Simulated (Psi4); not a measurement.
# OMP2/def2-SVP (density fitting for correlation) run of C4H5N (pyrrole)

Aim: the vertical ionisation energy of C4H5N (pyrrole) at OMP2/def2-SVP (density fitting for correlation), from 2 runs. 

Program for the calculation: Psi4 1.11.

### Step 1. Starting point

C4H5N: 10 atoms, total charge 0, spin state singlet. As SMILES, `c1cc[nH]c1`. The coordinates come from a PBE0-D4/def2-TZVP relaxation.

Bond lengths: C1–C2 1.417 Å, C2–C3 1.371 Å, C3–N4 1.363 Å, C1–C5 1.371 Å, N4–C5 1.363 Å, C1–H6 1.079 Å, C2–H7 1.079 Å, C3–H8 1.078 Å, N4–H9 1.003 Å, C5–H10 1.078 Å. Some angles: C1–C2–C3 107.3°, C2–C1–C5 107.3°, C2–C3–N4 107.7°, C3–N4–C5 110.0°, C1–C5–N4 107.7°, C1–C2–H7 126.9°, C3–C2–H7 125.7°, C2–C1–H6 126.9°, C5–C1–H6 125.7°, C2–C3–H8 131.0°.

### Step 2. A single-point energy at OMP2/def2-SVP (density fitting for correlation)

File job.json:

```json
{
 "schema_name": "qcschema_input",
 "schema_version": 1,
 "molecule": {
  "schema_name": "qcschema_molecule",
  "schema_version": 2,
  "symbols": ["C", "C", "C", "N", "C", "H", "H", "H", "H", "H"],
  "geometry": [0.72678867, 1.12268629, -1.80733407, 1.41767254, -1.3689176, -1.11456047, 0.17064227, -1.93186702, 1.08583663, -1.2385265, 0.1249109, 1.73552447, -0.91859587, 1.99611771, -0.00642507, 1.36305945, 2.16071285, -3.44194716, 2.68624569, -2.61122356, -2.11535942, 0.17461069, -3.61750272, 2.22930991, -2.34685087, 0.24377467, 3.26865928, -1.87800982, 3.78436554, 0.17139816],
  "molecular_charge": 0,
  "molecular_multiplicity": 1,
  "fix_symmetry": "c1"
 },
 "driver": "energy",
 "model": {
  "method": "omp2",
  "basis": "def2-SVP"
 },
 "keywords": {
  "reference": "rhf",
  "puream": true,
  "e_convergence": 1e-09,
  "d_convergence": 1e-08,
  "scf_type": "pk",
  "num_frozen_docc": 5
 }
}
```

The run is started by

```
psi4 --qcschema job.json -n 1 --memory 1600MB
```

stdout:

```text
[...]
  Running in c1 symmetry.
[...]
  Nuclear repulsion =  161.734864080579968
[...]
  Multiplicity = 1
[...]
  Nalpha       = 18
  Nbeta        = 18
[...]
    Number of basis functions: 95
[...]
   @RHF iter   1:  -208.55203825525200   -7.45146e-02   4.32217e-03 ADIIS/DIIS
[...]
   @RHF iter  12:  -208.66017456970178   -3.01270e-12   2.57536e-09 DIIS
[...]
    Orbital Energies [Eh]
    ---------------------
    Doubly Occupied:
       1A    -15.603575     2A    -11.250417     3A    -11.250374
       4A    -11.206400     5A    -11.205433     6A     -1.283056
       7A     -1.031030     8A     -0.966801     9A     -0.786953
      10A     -0.762348    11A     -0.733017    12A     -0.593057
      13A     -0.583076    14A     -0.569913    15A     -0.545796
      16A     -0.527730    17A     -0.345960    18A     -0.297355
[...]
  @RHF Final Energy:  -208.66017456970178
   => Energetics <=
    Nuclear Repulsion Energy =            161.7348640805799675
    One-Electron Energy =                -601.7054929498292495
    Two-Electron Energy =                 231.3104542995474731
    Total Energy =                       -208.6601745697017805
[...]
 Multipole Moments:
 ------------------------------------------------------------------------------------
     Multipole            Electronic (a.u.)      Nuclear  (a.u.)        Total (a.u.)
 ------------------------------------------------------------------------------------
 L = 1.  Multiply by 2.5417464519 to convert [e a0] to [Debye]
 Dipole X            :         -0.4874888            0.0231038           -0.4643850
 Dipole Y            :          0.0522254           -0.0024162            0.0498092
 Dipole Z            :          0.6746182           -0.0323338            0.6422845
 Magnitude           :                                                    0.7941434
[...]
	Warning: cc_lambda option is changed to TRUE
	For this residual convergence, default PCG convergence is:     1.00e-07
[...]
	DF-MP2 Total Energy (a.u.)         :  -209.35267120419036
[...]
	DF-MP2 Total Energy (a.u.)         :  -209.36021483107842
[...]
	DF-OMP2 Total Energy (a.u.)        :  -209.36021483108050
[...]
```

The result, in JSON:

```text
{
 "driver": "energy",
 "model": {
  "method": "omp2",
  "basis": "def2-SVP"
 },
 "success": true,
 "return_result": -209.3602148310805,
 "properties": {
  "calcinfo_nbasis": 95,
  "calcinfo_nmo": 95,
  "calcinfo_nalpha": 18,
  "calcinfo_nbeta": 18,
  "calcinfo_natom": 10,
  "nuclear_repulsion_energy": 161.73486408057997,
  "return_energy": -209.3602148310805,
  "scf_one_electron_energy": -601.7054929498292,
  "scf_two_electron_energy": 231.31045429954747,
  "scf_dipole_moment": [-0.4643850156233631, 0.04980923026577916, 0.6422844543454471],
  "scf_total_energy": -208.66017456970178,
  "scf_iterations": 12,
  "mp2_singles_energy": 0.0,
  "mp2_doubles_energy": -0.6924966344885666,
  "mp2_correlation_energy": -0.6924966344885775,
  "mp2_total_energy": -209.35267120419036
 }
}
```

Run time: 12 s. Hardware: 1 thread of Intel Xeon 6975P-C (Granite Rapids), shared host; peak memory 0.34 GiB.

### Step 3. The doublet cation

File job.in:

```
memory 1600 mb

molecule {
  1 2
  C      0.384600     0.594100    -0.956400
  C      0.750200    -0.724400    -0.589800
  C      0.090300    -1.022300     0.574600
  N     -0.655400     0.066100     0.918400
  C     -0.486100     1.056300    -0.003400
  H      0.721300     1.143400    -1.821400
  H      1.421500    -1.381800    -1.119400
  H      0.092400    -1.914300     1.179700
  H     -1.241900     0.129000     1.729700
  H     -0.993800     2.002600     0.090700
  symmetry c1
}

set {
  reference       uhf
  puream          true
  e_convergence   1e-09
  d_convergence   1e-08
  scf_type        pk
  num_frozen_docc 5
  maxiter         200
}

energy("omp2/def2-SVP")
```

The run is started by

```
psi4 -i job.in -o job.out -n 1
```

job.out:

```text
[...]
  Running in c1 symmetry.
[...]
  Nuclear repulsion =  161.734864063550646
[...]
  Multiplicity = 2
[...]
  Nalpha       = 18
  Nbeta        = 17
[...]
    Number of basis functions: 95
[...]
   @UHF iter   1:  -208.32187377665562    1.55650e-01   3.41288e-03 DIIS/ADIIS
[...]
   @UHF iter  20:  -208.40481647812715   -1.62913e-10   6.75803e-09 DIIS
[...]
   @S^2 Observed:                7.991319062E-01
[...]
    Orbital Energies [Eh]
    ---------------------
    Alpha Occupied:
       1A    -15.843838     2A    -11.542106     3A    -11.542046
       4A    -11.468085     5A    -11.467083     6A     -1.550256
       7A     -1.289803     8A     -1.254674     9A     -1.031554
      10A     -1.022142    11A     -0.996850    12A     -0.843077
      13A     -0.841596    14A     -0.841379    15A     -0.799028
      16A     -0.782636    17A     -0.608562    18A     -0.584306
    Alpha Virtual:
      19A     -0.080505    20A     -0.007454    21A     -0.007305
      22A      0.045549    23A      0.047794    24A      0.070600
      25A      0.085690    26A      0.158980    27A      0.172621
[...]
  @UHF Final Energy:  -208.40481647812715
   => Energetics <=
    Nuclear Repulsion Energy =            161.7348640635506456
    One-Electron Energy =                -592.4609075394464526
    Two-Electron Energy =                 222.3212269977686901
    Total Energy =                       -208.4048164781271453
  UHF NO Occupations:
  HONO-2 :   16  A 1.9989508
  HONO-1 :   17  A 1.9783599
[...]
 Multipole Moments:
 ------------------------------------------------------------------------------------
     Multipole            Electronic (a.u.)      Nuclear  (a.u.)        Total (a.u.)
 ------------------------------------------------------------------------------------
 L = 1.  Multiply by 2.5417464519 to convert [e a0] to [Debye]
 Dipole X            :         -0.4085229            0.0231038           -0.3854191
 Dipole Y            :          0.0434181           -0.0024162            0.0410019
 Dipole Z            :          0.5656607           -0.0323338            0.5333269
 Magnitude           :                                                    0.6592925
[...]
	Warning: cc_lambda option is changed to TRUE
	For this residual convergence, default PCG convergence is:     1.00e-07
[...]
	DF-SCS-MP2 Total Energy (a.u.)     :  -209.03260517994497
	DF-SOS-MP2 Total Energy (a.u.)     :  -209.02527744484161
[...]
	DF-SCS-OMP2 Total Energy (a.u.)    :  -209.04211920271692
	DF-SOS-OMP2 Total Energy (a.u.)    :  -208.98469652197187
	DF-SCS(N)-OMP2 Total Energy (a.u.) :  -208.69592107173250
[...]
	DF-OMP2 Total Energy (a.u.)        :  -209.05830336350809
[...]
```

Wall time 31 s (1 thread of Intel Xeon 6975P-C (Granite Rapids), shared host); peak memory 0.34 GiB.

### Step 4. Results

At OMP2/def2-SVP (density fitting for correlation), 5 core orbitals frozen:

```
                                                                  quantity          value
                                               singlet C4H5N: total energy  -209.36021 Eh
                        singlet C4H5N: HOMO energy (Hartree–Fock orbitals)       -8.09 eV
                        singlet C4H5N: LUMO energy (Hartree–Fock orbitals)        4.79 eV
                      singlet C4H5N: HOMO–LUMO gap (Hartree–Fock orbitals)       12.88 eV
                singlet C4H5N: correlation energy (5 core orbitals frozen)     -700.0 mEh
                                              doublet cation: total energy  -209.05830 Eh
doublet cation: HOMO energy (Hartree–Fock orbitals) (highest over α and β)      -15.88 eV
 doublet cation: LUMO energy (Hartree–Fock orbitals) (lowest over α and β)       -5.92 eV
               doublet cation: correlation energy (5 core orbitals frozen)     -653.5 mEh
                         doublet cation: ⟨S²⟩ of the reference determinant          0.799
                        vertical ionisation energy (to the doublet cation)       8.215 eV
```

What this shows: Removing an electron at fixed nuclei costs 8.22 eV (189 kcal/mol).
